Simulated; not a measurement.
Born–Oppenheimer molecular dynamics of H₂OSi (4 atoms, charge 0, multiplicity 1). It goes on from the last frame of an earlier run, with new velocities.

All numbers below come from UKS PBE0-D4/def2-SVP.

```yaml
ensemble: NVT, Langevin thermostat
time_step: 2.5 fs
steps_asked: 120
set_temperature: 1000 K
friction: 0.005 /fs
seed: 633898
```

First frame:

```xyz
4
Properties=species:S:1:pos:R:3
O 0.068 -0.770 0.220
Si 0.233 0.869 -0.065
H 0.750 -1.153 0.835
H -0.996 0.984 -0.988
```

Q: What does the run give?

A: The run went to its last step.

- steps done: 120
- time covered: 300 fs
- mean temperature over the second half: 1324 K
- spread of the potential energy over the second half: 40.5 meV per atom
- mean potential energy of the second half above the start: 1020.9 meV per atom

The mean temperature of the second half is 32 % above the set value. A step of 2.5 fs is long for free X–H stretches (periods near 10 fs) and can bias their spread and the temperature. A run of 0.3 ps of so small a system gives no equilibrium averages.

Q: What happens to the structure?

A: Parted: O1–H3 1.00 → 13.02 Å, Si2–H4 1.54 → 1.84 Å. It ends as H + H + OSi. Pairs count as bonded within 1.25 times the sum of covalent radii (0.12 Å more for H–H). The details hang on the random start.

Q: How do temperature and energy run in time?

A: 
```csv
time (fs),T (K),potential energy less start (eV)
0.0,750,0.000
10.0,528,0.097
20.0,984,1.126
30.0,683,4.018
40.0,670,4.004
50.0,846,3.903
60.0,813,3.876
70.0,941,3.889
80.0,996,3.878
90.0,746,3.958
100.0,948,3.993
110.0,1411,3.806
120.0,1394,3.883
130.0,1593,4.008
140.0,1579,3.882
150.0,1234,4.019
160.0,1459,3.885
170.0,1449,3.905
180.0,1511,4.113
190.0,1504,4.052
200.0,1553,3.928
210.0,1452,4.126
220.0,1264,4.190
230.0,1455,3.896
240.0,1091,4.188
250.0,1050,4.144
260.0,1186,4.104
270.0,960,4.159
280.0,787,4.497
290.0,1275,4.335
300.0,925,4.223
```

Run time: 76 s on 1 CPU thread of a shared host.
